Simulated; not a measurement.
System: formaldehyde, CH2O, net charge 0, singlet state. SMILES: C=O
Geometry from a B3LYP-D3(BJ)/def2-TZVP optimisation:
```
C
O 1 1.1989
H 1 1.1075 2 122.05
H 1 1.1075 3 115.91 2 180.00
```

Wanted: atomisation energy, in kcal/mol. Set-up: spin-orbit terms left out; 6-31G* and kin with 6d, 5d where marked; atomisation electronic, to ground-state atoms; open shells spin-unrestricted; dispersion terms only where a functional's name holds one; frozen cores in correlated levels; non-relativistic. Basis-set limits of correlation are two-point, X^-3; Hartree-Fock from the larger set. Ab initio and DFT rows: single points at B3LYP-D3(BJ) geometries.

```json
[
 {"species": "C=O (CH2O)", "coefficient": "-1", "E at B3LYP/6-31G*, Eh": "-114.50034", "E at PBE0/def2-TZVPD, Eh": "-114.41951"},
 {"species": "C atom", "coefficient": "+1", "E at B3LYP/6-31G*, Eh": "-37.84628", "E at PBE0/def2-TZVPD, Eh": "-37.80543"},
 {"species": "H atom", "coefficient": "+2", "E at B3LYP/6-31G*, Eh": "-0.50027", "E at PBE0/def2-TZVPD, Eh": "-0.50104"},
 {"species": "O atom", "coefficient": "+1", "E at B3LYP/6-31G*, Eh": "-75.06062", "E at PBE0/def2-TZVPD, Eh": "-75.01925"}
]
```

Coupled cluster is a level with limits of its own, used here on species with T1 under 0.025 (0.045 for open shells) and stable references: CCSD(T)/CBS(def2-TZVPPD,def2-QZVPPD). Value to compare with, CCSD(T)/CBS(def2-TZVPPD,def2-QZVPPD): 373.2 kcal/mol. 1 Eh = 627.5095 kcal/mol.

Work the quantity out at each level, and compare with CCSD(T)/CBS(def2-TZVPPD,def2-QZVPPD).


- B3LYP/6-31G*: the sum of coefficient times E is 0.59290 Eh, or 372.05 kcal/mol. Result: 372.1 kcal/mol. Its difference against CCSD(T)/CBS(def2-TZVPPD,def2-QZVPPD) is -1.1 kcal/mol.
- PBE0/def2-TZVPD: the sum of coefficient times E is 0.59275 Eh, or 371.96 kcal/mol. Result: 372.0 kcal/mol. Its difference against CCSD(T)/CBS(def2-TZVPPD,def2-QZVPPD) is -1.2 kcal/mol.
